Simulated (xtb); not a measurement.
**singlet C2H6B−: levels of theory compared**

Wanted: a comparison of 3 runs (GFN2-xTB, GFN0-xTB, GFN1-xTB) of singlet C2H6B−. 

The calculation is run with xtb 6.7.1.

10 further runs of the same task are left out: 10 set aside as unsound or not needed.

### Step 1. The system as given

C2H6B−: 9 atoms, total charge -1, spin state singlet. As SMILES of the parent species, `[CH2]BC`. The shape is that of a PBE0-D4/def2-TZVP optimisation. This is one conformer, not always the lowest. That shape belongs to the parent species and isn't relaxed for this state.

Bond lengths: C1–B2 1.531 Å, B2–C3 1.561 Å, C1–H4 1.088 Å, C1–H5 1.087 Å, B2–H6 1.202 Å, C3–H7 1.092 Å, C3–H8 1.097 Å, C3–H9 1.097 Å. Some angles: C1–B2–C3 122.9°, C1–B2–H6 118.3°, C3–B2–H6 118.8°, B2–C1–H4 122.7°, B2–C1–H5 123.3°, B2–C3–H7 115.2°, B2–C3–H8 109.8°, B2–C3–H9 110.0°, H4–C1–H5 113.9°, H7–C3–H8 108.4°.

### Step 2. Energy and forces at GFN2-xTB (run 1)

The input, coord:

```
$coord angs
    -0.8401000     0.7433000    -1.0235000  C
     0.1918000     0.5408000     0.0891000  B
     0.5250000    -0.8601000     0.6918000  C
    -1.4066000    -0.0784000    -1.4578000  H
    -1.0745000     1.7149000    -1.4506000  H
     0.7691000     1.5066000     0.5130000  H
    -0.0365000    -1.6953000     0.2675000  H
     1.5961000    -1.0692000     0.5764000  H
     0.3642000    -0.8492000     1.7771000  H
$end
```

Run with:

```
$ xtb coord --gfn 2 --chrg -1 --grad | tee out.txt
```

Output:

```text
* xtb version 6.7.1
[...]
          :  # basis functions                  18          :
[...]
          :  # electrons                        18          :
[...]
          :  Hamiltonian                  GFN2-xTB          :
[...]
          :  net charge                         -1          :
          :  unpaired electrons                  0          :
[...]
   *** convergence criteria satisfied after 12 iterations ***
[...]
         ::                     SUMMARY                     ::
         :::::::::::::::::::::::::::::::::::::::::::::::::::::
         :: total energy              -8.684858786891 Eh    ::
         :: gradient norm              0.112812699901 Eh/a0 ::
         :: HOMO-LUMO gap              4.340101628987 eV    ::
         ::.................................................::
         :: SCC energy                -8.806930598820 Eh    ::
         :: -> isotropic ES            0.161387499144 Eh    ::
         :: -> anisotropic ES          0.021088507109 Eh    ::
         :: -> anisotropic XC          0.003300413656 Eh    ::
         :: -> dispersion             -0.004704902030 Eh    ::
         :: repulsion energy           0.122071811929 Eh    ::
         :: add. restraining           0.000000000000 Eh    ::
         :: total charge              -1.000000000000 e     ::
         :::::::::::::::::::::::::::::::::::::::::::::::::::::
[...]
         9        2.0000           -0.0519679              -1.4141 (HOMO)
        10                          0.1075279               2.9260 (LUMO)
[...]
     #   Z          covCN         q      C6AA      α(0)
     1   6          2.753    -0.295    36.182     9.850
     2   5          2.730     0.117    19.620     7.420
     3   6          3.672    -0.141    23.476     6.944
     4   1          0.925    -0.126     6.586     4.013
     5   1          0.925    -0.127     6.628     4.026
     6   1          0.925    -0.262    16.873     6.423
     7   1          0.924    -0.048     4.035     3.141
     8   1          0.924    -0.059     4.317     3.249
     9   1          0.924    -0.059     4.321     3.251
[...]
molecular dipole:
                 x           y           z       tot (Debye)
 q only:        0.371      -0.839       0.564
   full:        0.447      -1.099       0.689       3.487
molecular quadrupole (traceless):
[...]
          | TOTAL ENERGY               -8.684858786891 Eh   |
          | GRADIENT NORM               0.112812699901 Eh/α |
          | HOMO-LUMO GAP               4.340101628987 eV   |
           -------------------------------------------------
[...]
```

Standard error:

```text
normal termination of xtb
```

Wall time 0.018 s (1 thread of Arm Neoverse V2, shared host).

### Step 3. Energy and forces at GFN0-xTB (run 2)

The input, coord:

```
$coord
     -1.587558917298      1.404633428434     -1.934134688554  c
      0.362449470703      1.021963888198      0.168374597704  b
      0.992106215429     -1.625353439791      1.307312533016  c
     -2.658088766899     -0.148154528171     -2.754842744479  h
     -2.030510720910      3.240691331121     -2.741236716382  h
      1.453388362450      2.847061379361      0.969429501933  h
     -0.068975003549     -3.203652699078      0.505501738337  h
      3.016191867515     -2.020495172450      1.089238138234  h
      0.688238254589     -1.604755425032      3.358232296072  h
$end
```

Run with:

```
$ xtb coord -c -1 --grad --gfn 0 --parallel 1 > coord.out 2> xtb.err
```

Output:

```text
* xtb version 6.7.1
[...]
          :  # basis functions                  24          :
[...]
          :  # electrons                        18          :
[...]
 Zeroth order Hamiltonian       ...        0 min,  0.000 sec ( 15.381%)
[...]
         ::                     SUMMARY                     ::
         :::::::::::::::::::::::::::::::::::::::::::::::::::::
         :: total energy             -10.307713295708 Eh    ::
         :: gradient norm              0.071085229825 Eh/a0 ::
         :: HOMO-LUMO gap              4.803317367983 eV    ::
         ::.................................................::
         :: H0 energy                 -9.313657531968 Eh    ::
         :: repulsion energy           0.138888532021 Eh    ::
         :: electrostat energy        -1.105785347616 Eh    ::
         :: -> Gsolv                   0.000000000000 Eh    ::
         ::    -> Gsasa                0.000000000000 Eh    ::
         ::    -> Gshift               0.000000000000 Eh    ::
         :: dispersion energy         -0.001892619160 Eh    ::
         :: short-range corr.         -0.025266328986 Eh    ::
         :: add. restraining           0.000000000000 Eh    ::
         :: total charge              -1.000000000000 e     ::
         :::::::::::::::::::::::::::::::::::::::::::::::::::::
[...]
         9        2.0000           -0.3909254             -10.6376 (HOMO)
        10                         -0.2144067              -5.8343 (LUMO)
[...]
     #   Z          covCN         q      C6AA      α(0)
     1   6          2.753    -0.499    45.957    11.065
     2   5          2.730    -0.047    38.082    10.075
     3   6          3.672    -0.313    30.468     8.000
     4   1          0.925     0.031     2.579     2.511
     5   1          0.925     0.010     2.897     2.662
     6   1          0.925    -0.085     5.073     3.522
     7   1          0.924    -0.018     3.382     2.876
     8   1          0.924    -0.039     3.831     3.061
     9   1          0.924    -0.039     3.837     3.063
[...]
          | TOTAL ENERGY              -10.307713295708 Eh   |
          | GRADIENT NORM               0.071085229825 Eh/α |
          | HOMO-LUMO GAP               4.803317367983 eV   |
           -------------------------------------------------
[...]
```

Standard error:

```text
normal termination of xtb
```

Run time: 0.018 s. Hardware: 1 thread of Arm Neoverse V2, shared host.

### Step 4. Energy and gradient at GFN1-xTB (run 3)

The input, input.xyz:

```xyz
9
start
C     -0.84010     0.74330    -1.02350
B      0.19180     0.54080     0.08910
C      0.52500    -0.86010     0.69180
H     -1.40660    -0.07840    -1.45780
H     -1.07450     1.71490    -1.45060
H      0.76910     1.50660     0.51300
H     -0.03650    -1.69530     0.26750
H      1.59610    -1.06920     0.57640
H      0.36420    -0.84920     1.77710
```

Run with:

```
$ xtb input.xyz --chrg -1 --grad --gfn 1 -P 1 | tee run.log
```

Output:

```text
* xtb version 6.7.1
[...]
          :  # basis functions                  24          :
[...]
          :  # electrons                        18          :
[...]
          :  Hamiltonian                  GFN1-xTB          :
[...]
          :  net charge                         -1          :
          :  unpaired electrons                  0          :
[...]
   *** convergence criteria satisfied after 10 iterations ***
[...]
         ::                     SUMMARY                     ::
         :::::::::::::::::::::::::::::::::::::::::::::::::::::
         :: total energy              -9.043326503461 Eh    ::
         :: gradient norm              0.110584124899 Eh/a0 ::
         :: HOMO-LUMO gap              4.540261866661 eV    ::
         ::.................................................::
         :: SCC energy                -9.170179130315 Eh    ::
         :: -> electrostatic           0.128069207414 Eh    ::
         :: repulsion energy           0.128777576808 Eh    ::
         :: dispersion energy         -0.001924949954 Eh    ::
         :: halogen bond corr.         0.000000000000 Eh    ::
         :: add. restraining           0.000000000000 Eh    ::
         :: total charge              -1.000000000000 e     ::
         :::::::::::::::::::::::::::::::::::::::::::::::::::::
[...]
         9        2.0000           -0.1128176              -3.0699 (HOMO)
        10                          0.0540339               1.4703 (LUMO)
[...]
     #   Z sym  total        # sym  WBO       # sym  WBO       # sym  WBO
 ---------------------------------------------------------------------------
     1   6      3.813 --     2      1.784     5      0.987     4      0.985
     2   5      3.710 --     1      1.784     3      0.968     6      0.935
     3   6      3.935 --     7      0.985     9      0.979     8      0.979
                             2      0.968
     4   1      1.006 --     1      0.985
     5   1      1.010 --     1      0.987
     6   1      0.975 --     2      0.935
     7   1      1.011 --     3      0.985
     8   1      1.019 --     3      0.979
     9   1      1.019 --     3      0.979
 ---------------------------------------------------------------------------
[...]
          | TOTAL ENERGY               -9.043326503461 Eh   |
          | GRADIENT NORM               0.110584124899 Eh/α |
          | HOMO-LUMO GAP               4.540261866661 eV   |
           -------------------------------------------------
[...]
```

Standard error:

```text
normal termination of xtb
```

Wall time 0.017 s (1 thread of Arm Neoverse V2, shared host).

### Step 5. All runs side by side

```
run     level  energy (Eh)  HOMO energy (eV)  LUMO energy (eV)  HOMO–LUMO gap (eV)  wall time
  1  GFN2-xTB    -8.684859             -1.41              2.93                4.34    0.018 s
  2  GFN0-xTB   -10.307713            -10.64             -5.83                4.80    0.018 s
  3  GFN1-xTB    -9.043327             -3.07              1.47                4.54    0.017 s
```

### Step 6. What came out

| quantity | value |
| --- | --- |
| run 3: total energy | -9.04333 Eh |
| run 3: HOMO energy | -3.07 eV |
| run 3: LUMO energy | 1.47 eV |
| run 3: HOMO–LUMO gap | 4.54 eV |
| run 3: dispersion energy | -5.05 kJ/mol |
| run 3: largest force on an atom | 4.565 eV/Å |

In words: The HOMO–LUMO gap runs from 4.34 eV (GFN2-xTB) to 4.80 eV (GFN0-xTB). Force-field and semi-empirical energies have zeros of their own, so their totals don't compare. All runs together took 0.053 s, the longest 0.018 s.
